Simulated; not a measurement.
Input file:

```yaml
crystal:
  periodic: [false, false, false]
  atoms:
    - {symbol: Ti, position_ang: [0.000000, 0.000000, 0.000000]}
    - {symbol: F, position_ang: [0.000000, 0.000000, 1.738600]}
basis:
  gaussian: {orbitals: def2-SVP}
total_charge: 1
magnetization: {spin_polarized: true, initial_magnetization: 0}
hamiltonian: {xc: {name: PBE}}
output: {orbitals: {seedname: orbitals}}
```

```sh
$ dft run in.yaml --threads 1 --pin off --events-out ev --progress --plain --max-ram 4096MiB --backend cpu
```

Log:

```
528 factors; their error is unknown
mean field evaluation 1: about -25789.0375 eV, gradient 7.4e1 eV
mean field evaluation 2: about -25427.7886 eV, gradient 1.9e2 eV
mean field evaluation 4: about -25658.4660 eV, gradient 2.3e2 eV
mean field evaluation 8: about -25790.2506 eV, gradient 4.0e1 eV
mean field evaluation 16: about -25809.6255 eV, gradient 2.3e-1 eV
mean field evaluation 32: about -25810.3705 eV, gradient 2.1e-1 eV
mean field evaluation 64: about -25810.3531 eV, gradient 1.9e-2 eV
mean field evaluation 96: about -25810.1319 eV, gradient 6.9e-3 eV
mean field evaluation 128: about -25810.3530 eV, gradient 2.6e-4 eV
mean field evaluation 160: about -25810.3582 eV, gradient 4.8e-1 eV
mean field evaluation 192: about -25810.2239 eV, gradient 4.7e-1 eV
mean field evaluation 224: about -25810.1076 eV, gradient 4.6e-1 eV
mean field evaluation 256: about -25809.7643 eV, gradient 1.1e0 eV
mean field evaluation 288: about -25809.3612 eV, gradient 8.8e0 eV
mean field evaluation 320: about -25810.3606 eV, gradient 2.2e-1 eV
mean field evaluation 352: about -25810.3070 eV, gradient 1.0e0 eV
mean field -25810.37223061 eV, -948.5136845761 hartree, gradient 9.3e-6 eV, S^2 1.000400; 27 other end points of the search recorded, 0 dependent functions left out
reference -25810.37232555 eV, -948.5136880654 hartree; 15, 15 occupied and 30, 30 virtual orbitals, 528 factors
Total energy: -25810.37232555 eV, -948.5136880654 hartree
```

Ran on 1 thread of AMD EPYC 7R13, shared host: 31 s wall, 0.15 GiB peak host memory.
